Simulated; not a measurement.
PBE against FCI for [water]+, multiplicity 2. Each level is taken at its own relaxed geometries (where no basis is named, cc-pVDZ; correlated levels with the program's default frozen cores; DFT functionals carry a dispersion term only where D3 is named).

The structure compared is the lowest at FCI among those that both levels reach and that pass the checks made (modes over 15 cm⁻¹, clear bonding, no singlet with degenerate open orbitals and, where defined, T1 under 0.022 for singlets or 0.03 for open shells and <S²> within 0.1 of the pure value). Its geometry at PBE:

```xyz
3

O     -0.0024     0.3976     0.0819
H     -0.8191    -0.2125     0.0019
H      0.8213    -0.1852    -0.0837
```
Charge +1, spin multiplicity 2.

```tsv
quantity	HF	PBE	PBE0	MP2	CCSD(T)	FCI
mean O–H bond (Å)	0.986	1.023	1.008	1.004	1.008	?
highest mode (cm⁻¹)	3694	3252	3415	3500	3456	?
harmonic zero-point energy (kcal/mol)	12.67	11.22	11.74	12.01	11.90	?
```

**Question.** Estimate the withheld FCI values from the levels shown.

**Answer.** 
- mean O–H bond (Å), FCI: 1.008
- highest mode (cm⁻¹), FCI: 3451
- harmonic zero-point energy (kcal/mol), FCI: 11.88

PBE − FCI: mean O–H bond (Å) +0.015; highest mode (cm⁻¹) -200; harmonic zero-point energy (kcal/mol) -0.65.

The ab initio and DFT runs are unrestricted. FCI started from a stationary point reached with frozen-core CCSD(T)/cc-pVDZ. Only some starts were tried; other isomers or loose complexes may lie lower. Modes are matched by rank, not by symmetry. 

Full CI is exact within this basis and frozen core, and small bases are far from the limit. Differences are taken before rounding.
Like structures have the same bonds, angles within 12° and torsions within 30°; open shells and d-metal species must also agree within 0.045 Å and 12 % in the top mode, and such a diatomic may not be both longer by over 0.015 Å and stiffer by over 3 % at one level, to screen out the grossest mismatches of electronic state.
FCI: Full CI is exact only within this basis and frozen core, and gives the lowest state of the symmetry of its starting determinant.
Bonds are judged by distance (1.2 times the sum of covalent radii, 1.32 for bridging hydrogen, 1.5 where pieces are held stiffly; atoms across a flat four-ring of two O, N, S or halogen bridges, and doubly bridged s-block atoms, are not joined).
